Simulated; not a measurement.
**Molecular dynamics of H₇PSi**

The input (input.yaml):

```yaml
crystal:
  periodic: [false, false, false]
  atoms:
    - { symbol: Si, position_ang: [-0.126505, 0.104109, -0.030683] }
    - { symbol: H, position_ang: [0.010801, -1.058571, 1.287388] }
    - { symbol: H, position_ang: [1.290263, 0.484659, 0.387601] }
    - { symbol: H, position_ang: [-0.694195, 1.440834, -0.503574] }
    - { symbol: H, position_ang: [-0.146093, -0.941864, -1.103897] }
    - { symbol: P, position_ang: [-2.698045, -0.144545, 0.639281] }
    - { symbol: H, position_ang: [-2.858317, -1.27809, 1.533946] }
    - { symbol: H, position_ang: [-2.603223, 0.789257, 1.740371] }
    - { symbol: H, position_ang: [-0.999086, -0.707889, 1.182869] }
basis:
  gaussian: { orbitals: cc-pVDZ }
hamiltonian:
  xc: pbe
  dispersion: d4
md:
  timestep: 0.5
  n_steps: 200
  ensemble: nve
  temperature: 300.0
  initial_velocities: maxwell_boltzmann
  seed: 11916
```

Launched with:

```bash
$ dft run input.yaml --threads 1 --pin off --max-ram 2048MiB --backend cpu --events-out ev --progress --plain --runs-dir out
```

It starts at the highest image of a converged band. Of that band: Neighbouring images differ by up to 2.6 eV, so the band resolves the path poorly. A vibrational analysis at the climbing image gives one clearly imaginary mode, 1452i cm⁻¹: a first-order saddle point.

Output, in part (step lines, the closing report, with atoms numbered from 0):

```
md step     0: t =     0.00 fs  T =   300.0 K  F+E_penalty+E_count = -17267.90306036 eV  E_kin = 0.271446 eV  conserved = -17267.63161436 eV  (24 SCF iters)
md step     1: t =     0.50 fs  T =   294.3 K  F+E_penalty+E_count = -17267.89790948 eV  E_kin = 0.266325 eV  conserved = -17267.63158467 eV  (27 SCF iters)
md step     2: t =     1.00 fs  T =   278.2 K  F+E_penalty+E_count = -17267.88317223 eV  E_kin = 0.251709 eV  conserved = -17267.63146273 eV  (27 SCF iters)
md step     3: t =     1.50 fs  T =   253.8 K  F+E_penalty+E_count = -17267.86087071 eV  E_kin = 0.229609 eV  conserved = -17267.63126170 eV  (27 SCF iters)
md step     4: t =     2.00 fs  T =   224.6 K  F+E_penalty+E_count = -17267.83426500 eV  E_kin = 0.203253 eV  conserved = -17267.63101220 eV  (27 SCF iters)
md step     5: t =     2.50 fs  T =   195.2 K  F+E_penalty+E_count = -17267.80736337 eV  E_kin = 0.176606 eV  conserved = -17267.63075755 eV  (27 SCF iters)
md step     6: t =     3.00 fs  T =   169.8 K  F+E_penalty+E_count = -17267.78422923 eV  E_kin = 0.153682 eV  conserved = -17267.63054688 eV  (27 SCF iters)
md step     7: t =     3.50 fs  T =   152.3 K  F+E_penalty+E_count = -17267.76821119 eV  E_kin = 0.137789 eV  conserved = -17267.63042187 eV  (27 SCF iters)
[... lines left out ...]
Total energy: -17269.94650335 eV, -634.6588280078 hartree
Atom 0 at    -0.366286     0.454892    -0.292324 Å, force    -1.419927    -0.424331     0.893891 eV/Å
Atom 1 at     3.589559    -8.181357     6.601512 Å, force     1.276144     1.780038    -0.863873 eV/Å
Atom 2 at     0.212582     1.251670     0.846559 Å, force     0.017570     0.361792    -0.180881 eV/Å
Atom 3 at    -0.238838     1.056050    -1.661134 Å, force    -0.186764     0.263869     0.006300 eV/Å
Atom 4 at     0.478186    -0.760367    -0.296941 Å, force     0.095565    -0.614802    -0.084680 eV/Å
Atom 5 at    -2.756435    -0.030905     0.531451 Å, force     1.756688     0.527391    -0.723620 eV/Å
Atom 6 at    -2.136437    -0.511007     1.745496 Å, force     0.019414    -0.109576     0.072191 eV/Å
Atom 7 at    -2.633860     1.327073     1.029935 Å, force    -0.282531    -0.004345     0.016808 eV/Å
Atom 8 at     3.203954    -8.719216     6.862534 Å, force    -1.276159    -1.780036     0.863863 eV/Å
Dipole moment:     0.094682     0.083337     0.044951 e Å
```

The steps, from the saved trajectory:

| time (fs) | T (K) | potential energy less start (eV) | conserved less start (meV/atom) |
| --- | --- | --- | --- |
| 0 | 300 | 0.000 | 0.00 |
| 3 | 170 | 0.119 | 0.12 |
| 6 | 199 | 0.092 | 0.07 |
| 9 | 310 | -0.009 | 0.05 |
| 12 | 473 | -0.155 | 0.19 |
| 15 | 1186 | -0.802 | -0.11 |
| 18 | 1672 | -1.240 | 0.14 |
| 21 | 2222 | -1.739 | 0.04 |
| 24 | 2590 | -2.073 | -0.11 |
| 27 | 2663 | -2.138 | 0.05 |
| 30 | 2742 | -2.208 | 0.19 |
| 33 | 2651 | -2.126 | 0.10 |
| 36 | 2552 | -2.039 | -0.17 |
| 39 | 2395 | -1.897 | -0.16 |
| 42 | 2173 | -1.693 | 0.21 |
| 45 | 2243 | -1.758 | 0.08 |
| 48 | 2342 | -1.848 | -0.09 |
| 51 | 2323 | -1.830 | -0.01 |
| 54 | 2332 | -1.837 | 0.14 |
| 57 | 2350 | -1.853 | 0.16 |
| 60 | 2499 | -1.991 | -0.16 |
| 63 | 2642 | -2.121 | -0.23 |
| 66 | 2564 | -2.048 | 0.12 |
| 69 | 2485 | -1.975 | 0.25 |
| 72 | 2428 | -1.925 | 0.04 |
| 75 | 2351 | -1.856 | -0.09 |
| 78 | 2343 | -1.849 | -0.07 |
| 81 | 2251 | -1.764 | 0.18 |
| 84 | 2229 | -1.746 | -0.03 |
| 87 | 2229 | -1.746 | -0.13 |
| 90 | 2152 | -1.675 | 0.09 |
| 93 | 2306 | -1.813 | 0.24 |
| 96 | 2522 | -2.010 | 0.10 |
| 99 | 2644 | -2.123 | -0.22 |

The run went to its last step. The conserved energy stayed within 0.29 meV per atom of its start (net change 0.047 meV per atom), so the integration is sound. The kinetic energy rose, since the run started high on the potential surface and went downhill. It ends in pieces (H2 + H5PSi), so much of that is their flight and rotation, not heat. A run of 0.1 ps of so small a system gives no equilibrium averages. The orbitals stay closed-shell, which can raise the energy where a bond breaks towards radicals; this wasn't checked here.

Between its relaxed ends the band would form Si1–P6, H2–H9 and break Si1–H2, P6–H9. These pairs go: Si1–P6 2.67 → 2.57 Å, H2–H9 1.07 → 0.71 Å, Si1–H2 1.76 → 11.74 Å, P6–H9 1.87 → 12.29 Å. In the last frame they stand as after the step (other bonds may differ from the relaxed reactants and products). Also parted: Si1–H9 1.70 → 12.17 Å. It ends as H2 + H5PSi. Pairs count as bonded within 1.25 times the sum of covalent radii (0.12 Å more for H–H).

Last frame:

```xyz
9
Properties=species:S:1:pos:R:3
Si -0.366 0.455 -0.292
H 3.590 -8.181 6.601
H 0.213 1.252 0.847
H -0.239 1.056 -1.661
H 0.478 -0.760 -0.297
P -2.756 -0.031 0.531
H -2.136 -0.511 1.746
H -2.634 1.327 1.030
H 3.204 -8.719 6.862
```

The run took 5.2 min on 1 thread of Arm Neoverse V1, with other jobs on the host, peak memory 0.1 GiB.
